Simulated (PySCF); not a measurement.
# GaAs+ (quartet): EPR parameters

Wanted: EPR parameters for GaAs+ (quartet) (`[Ga+][As]`).

Programs: PySCF 2.14.0, with routines of our own; each step states its level. All values are computed. Atoms count from 0.

### 1 The system as given

2 atoms, charge 1, multiplicity 4; geometry from: GFN2-xTB.

### 2 Optimising the geometry at PBE0-D3(BJ)/def2-SVP

Job settings and geometry (Å):

```
{"job": {"xc": "PBE0", "basis": "def2-SVP", "d3": "d3bj", "grid": 1, "maxiter": 30, "shake": 0.01, "kind": "geom"}, "charge": 1, "multiplicity": 4}
Ga     1.430490    -0.029690     0.002830
As    -1.413000     0.000870    -0.014950
```

Run with:

```console
OMP_NUM_THREADS=1 python heavy_run.py task.json out
```

The driver reads the jobs from task.json and runs them one after another.

The program printed:

```text
step   0  E = -4159.37435450  max force = 0.003906
step   1  E = -4159.37481444  max force = 0.001143
step   2  E = -4159.37487336  max force = 0.000803
step   3  E = -4159.37492213  max force = 0.000443
step   4  E = -4159.37492146  max force = 0.000432
optimisation converged
```

Wall time 9.9 s (1 thread of Arm Neoverse V1, shared host); peak memory 0.3 GiB.

The steps of the relaxation:

```
step  energy from step 0 (eV)  largest force component (eV/Å)
   0                   0.0000                          0.2009
   1                  -0.0125                          0.0588
   2                  -0.0141                          0.0413
   3                  -0.0154                          0.0228
   4                  -0.0154                          0.0222
```

The bond:

```
   bond  before (Å)  after (Å)  change (Å)
Ga0–As1       2.844      2.715      -0.128
```

The final coordinates are the input of the step that follows.

```
                         at the end point         value
  point group (found at 0.08 Å tolerance)         Cinfv
rotational constants (GHz, main isotopes)  1.909, 1.909
                                     ⟨S²⟩         3.757
```

### 3 EPR parameters: PBE0/pcH-2 As:dyall-v3z Ga:dyall-v3z (triple-zeta basis), spin–orbit

Job settings and geometry (Å):

```
{"job": {"kind": "hepr", "xc": "PBE0", "basis": {"default": "pcH-2", "As": "dyall-v3z", "Ga": "dyall-v3z"}, "rel": "so"}, "charge": 1, "multiplicity": 4}
Ga     1.007016    -0.294429     0.870590
As    -0.989472     0.265592    -0.882712
```

With the program's defaults for keys left out, this is: PBE0/pcH-2 As:dyall-v3z Ga:dyall-v3z EPR parameters from three collinear SCF solutions, X2C with spin-orbit coupling, screened-nuclear two-electron part, Gaussian nuclei, gas phase.

The program printed:

```text
spin-free SCF
coarse grid: 14752 points
cycle   1  E = -4203.9131582007  dE =  5.955e-02  |g| = 4.054e-01  |ddm| = 8.094e-01
cycle   2  E = -4203.9134488028  dE = -2.906e-04  |g| = 5.840e-01  |ddm| = 5.564e-01
cycle   3  E = -4203.9547084757  dE = -4.126e-02  |g| = 5.063e-02  |ddm| = 1.576e-01
cycle   4  E = -4203.9551460382  dE = -4.376e-04  |g| = 3.755e-02  |ddm| = 4.833e-02
cycle   5  E = -4203.9553120917  dE = -1.661e-04  |g| = 9.537e-03  |ddm| = 1.139e-02
cycle   6  E = -4203.9553343365  dE = -2.224e-05  |g| = 1.605e-03  |ddm| = 7.782e-03
cycle   7  E = -4203.9553364824  dE = -2.146e-06  |g| = 7.860e-04  |ddm| = 2.481e-03
final grid: 26368 points
cycle   8  E = -4203.9553389820  dE = -1.032e-06  |g| = 2.743e-03  |ddm| = 1.688e-03
cycle   9  E = -4203.9553389775  dE =  4.515e-09  |g| = 1.234e-03  |ddm| = 1.081e-03
cycle  10  E = -4203.9553391288  dE = -1.513e-07  |g| = 9.189e-04  |ddm| = 8.618e-04
cycle  11  E = -4203.9553392291  dE = -1.004e-07  |g| = 6.228e-05  |ddm| = 2.646e-04
cycle  12  E = -4203.9553392314  dE = -2.244e-09  |g| = 1.043e-05  |ddm| = 5.613e-05
converged SCF energy = -4203.9553392314
two-component SCF, magnetisation along principal axis 1
cycle   1  E = -4203.8781261807  dE = -4.204e+03  |FDS-SDF| = 2.670e+01
cycle   2  E = -4204.0447340045  dE = -1.666e-01  |FDS-SDF| = 1.023e-01
cycle   3  E = -4204.0449523556  dE = -2.184e-04  |FDS-SDF| = 5.149e-03
cycle   4  E = -4204.0449952915  dE = -4.294e-05  |FDS-SDF| = 2.910e-03
cycle   5  E = -4204.0450084264  dE = -1.313e-05  |FDS-SDF| = 2.178e-03
cycle   6  E = -4204.0450193296  dE = -1.090e-05  |FDS-SDF| = 8.413e-04
cycle   7  E = -4204.0450211385  dE = -1.809e-06  |FDS-SDF| = 5.956e-04
cycle   8  E = -4204.0450215365  dE = -3.981e-07  |FDS-SDF| = 1.463e-04
cycle   9  E = -4204.0450216309  dE = -9.436e-08  |FDS-SDF| = 5.350e-05
cycle  10  E = -4204.0450216410  dE = -1.011e-08  |FDS-SDF| = 1.426e-05
converged, E = -4204.0450216410
two-component SCF, magnetisation along principal axis 2
cycle   1  E = -4203.8781261807  dE = -4.204e+03  |FDS-SDF| = 2.670e+01
cycle   2  E = -4204.0447963587  dE = -1.667e-01  |FDS-SDF| = 1.024e-01
cycle   3  E = -4204.0450432300  dE = -2.469e-04  |FDS-SDF| = 5.476e-03
cycle   4  E = -4204.0450960899  dE = -5.286e-05  |FDS-SDF| = 3.092e-03
cycle   5  E = -4204.0451125834  dE = -1.649e-05  |FDS-SDF| = 2.400e-03
cycle   6  E = -4204.0451251465  dE = -1.256e-05  |FDS-SDF| = 8.686e-04
cycle   7  E = -4204.0451269393  dE = -1.793e-06  |FDS-SDF| = 6.037e-04
cycle   8  E = -4204.0451273677  dE = -4.284e-07  |FDS-SDF| = 1.695e-04
cycle   9  E = -4204.0451275106  dE = -1.429e-07  |FDS-SDF| = 6.346e-05
cycle  10  E = -4204.0451275264  dE = -1.587e-08  |FDS-SDF| = 1.812e-05
converged, E = -4204.0451275264
two-component SCF, magnetisation along principal axis 3
cycle   1  E = -4203.8781261808  dE = -4.204e+03  |FDS-SDF| = 2.670e+01
cycle   2  E = -4204.0447963594  dE = -1.667e-01  |FDS-SDF| = 1.024e-01
cycle   3  E = -4204.0450432314  dE = -2.469e-04  |FDS-SDF| = 5.476e-03
cycle   4  E = -4204.0450960917  dE = -5.286e-05  |FDS-SDF| = 3.092e-03
cycle   5  E = -4204.0451125854  dE = -1.649e-05  |FDS-SDF| = 2.400e-03
cycle   6  E = -4204.0451251488  dE = -1.256e-05  |FDS-SDF| = 8.686e-04
cycle   7  E = -4204.0451269416  dE = -1.793e-06  |FDS-SDF| = 6.037e-04
cycle   8  E = -4204.0451273701  dE = -4.285e-07  |FDS-SDF| = 1.695e-04
cycle   9  E = -4204.0451275129  dE = -1.428e-07  |FDS-SDF| = 6.346e-05
cycle  10  E = -4204.0451275288  dE = -1.591e-08  |FDS-SDF| = 1.812e-05
converged, E = -4204.0451275288

g tensor 1.97878 1.97878 1.99863   isotropic 1.98540

Hyperfine (MHz)
atom isotope      a_iso        A1        A2        A3
  0   69Ga      200.02     174.69     174.69     250.69
  1   75As     -198.23    -252.22    -171.24    -171.23

Field gradients (au) and densities at the nuclei (bohr^-3)
atom        Vxx        Vyy        Vzz        centre      nuclear mean
  0 Ga     0.5913     0.5915    -1.1828      28065.208      27777.824
  1 As    -0.3360    -0.3365     0.6725      35354.437      34918.734
without picture change
  0 Ga                          -1.2185                     47283.551
  1 As                           0.6936                     61190.082
```

Wall time 1.8 min (1 thread of Arm Neoverse V1, shared host); peak memory 0.95 GiB.

From this job:

```
quantity   value
  g(iso)  1.9854
```

Mulliken spin populations:

```
atom  value (e)
 Ga0       0.39
 As1       2.61
```

### 4 Summary of results

```
                                                                             quantity                                value
                                                                          point group                                Cinfv
                                                 rotational constants (main isotopes)                       1.91, 1.91 GHz
g(iso) (step 3, PBE0/pcH-2 As:dyall-v3z Ga:dyall-v3z (triple-zeta basis), spin–orbit)                               1.9854
a(iso) (step 3, PBE0/pcH-2 As:dyall-v3z Ga:dyall-v3z (triple-zeta basis), spin–orbit)  69Ga Ga0 200.0, 75As As1 -198.2 MHz
```

In words: The optimisation took 4 steps and gained 0.015 eV; among the close pairs (by a distance rule), Ga0–As1 changed most, from 2.844 to 2.715 Å.
